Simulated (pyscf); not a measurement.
H₂C=NH (SMILES C=N) + H₂ (SMILES [H][H]) -> H₂C=NH (SMILES C=N) + H₂ (SMILES [H][H]) (four-centre exchange; singlet surface; C–H, H–H broken, C–H, H–H formed). Optimised with ωB97X-D3(BJ)/def2-SVP in PySCF. Energies in kcal/mol from the separated reactants.

```
level                   barrier  reaction energy
----------------------  -------  ---------------
ωB97X-D3(BJ)/def2-TZVP     91.0              0.0
r²SCAN/def2-TZVP           80.4              0.0
B3LYP-D3(BJ)/def2-TZVP     87.6              0.0
M06-2X/def2-TZVP              …              0.0
ωB97M-D3(BJ)/def2-TZVP     89.4              0.0
HF/def2-TZVP                  …              0.0
```

### Question
What belongs in the gaps?

### Answer

- M06-2X/def2-TZVP, barrier: 90.5
- HF/def2-TZVP, barrier: 113.1

The functionals in the table span 10.5 kcal/mol in this barrier, from r²SCAN to ωB97X-D3(BJ)/def2-TZVP. The same reactants have a lower exit, to H₃C–NH₂ (barrier +75.6 kcal/mol at ωB97M-D3(BJ)/def2-TZVP, against +89.4 kcal/mol here). Another saddle from the same reactants, where H₂ passes one hydrogen atom to N (towards H₂C–NH₂ + H), lies lower (64.2 kcal/mol against 89.4 kcal/mol at ωB97M-D3(BJ)/def2-TZVP).
